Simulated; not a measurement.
fcc Ir, treated with PBEsol (PAW).

Numerical settings: plane-wave cutoff 520 eV, 18×18×18 k mesh, Fermi–Dirac smearing 0.1 eV, perturbation theory, force constants from a 6×6×6 q mesh, no spin polarisation, scalar-relativistic PAW data made under PBE.

Quasi-harmonic results against temperature at zero pressure (zero-point motion included, B isothermal):

| T (K) | a (Å) | linear α (10⁻⁶/K) | B (GPa) | C_P (J/K per mol of atoms) | Grüneisen γ |
|---|---|---|---|---|---|
| 100 | 3.8332 | 4.30 | 382.5 | 17.54 | 2.39 |
| 300 | 3.8376 | 6.27 | 373.7 | 24.88 | 2.44 |
| 400 | 3.8400 | 6.53 | 369.1 | 25.69 | 2.45 |
| 500 | 3.8426 | 6.73 | 364.4 | 26.28 | 2.45 |
| 800 | 3.8507 | 7.27 | 349.6 | 27.72 | 2.46 |
| 900 | 3.8535 | 7.45 | 344.4 | 28.19 | 2.47 |
| 1000 | 3.8564 | 7.64 | 339.2 | 28.68 | 2.47 |

The crystal is taken as a harmonic solid at every temperature: melting, phase changes and anharmonicity beyond the change of volume are not seen. The electrons' share is included, which lifts the heat capacity at constant volume above the lattice limit of 3R at high temperature.
